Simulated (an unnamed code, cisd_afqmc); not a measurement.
Species: H₂S, charge 0, singlet. H2S (sulfane, SMILES S).
wB97X-D3(BJ)/def2-SVP geometry:
```xyz
3

S      0.0615    -0.0535     0.0636
H     -0.4917    -0.3166    -1.1350
H     -0.4916     1.1725     0.1173
```

Total energies in cc-pV(Q+d)Z, 8 correlated electrons, 5 frozen orbitals. Radicals and triplets start from unrestricted determinants; spin-orbit coupling is neglected. Cores are frozen in correlated methods. No relativity. AFQMC is phaseless with a CISD trial state; ± is one standard error, without the phaseless bias. Outlying blocks are dropped, and bars are widened where a walk drifts. Over all cases where full CI ran beside it in this data, AFQMC minus full CI had a median of +0.1 mEh and passed +0.4 mEh in a tenth of the cases.

```
method         program         energy (Eh)  minus AFQMC/CISD (mEh)
----------  ----------  ------------------  ----------------------
HF             unnamed          -398.71887             239.3 ± 0.2
MP2            unnamed          -398.92566              32.5 ± 0.2
CCSD           unnamed          -398.94779              10.4 ± 0.2
CCSD(T)        unnamed          -398.95722               0.9 ± 0.2
AFQMC/CISD  cisd_afqmc  -398.9582 ± 0.0002                     0.0
```

The unnamed code is an electronic-structure program.
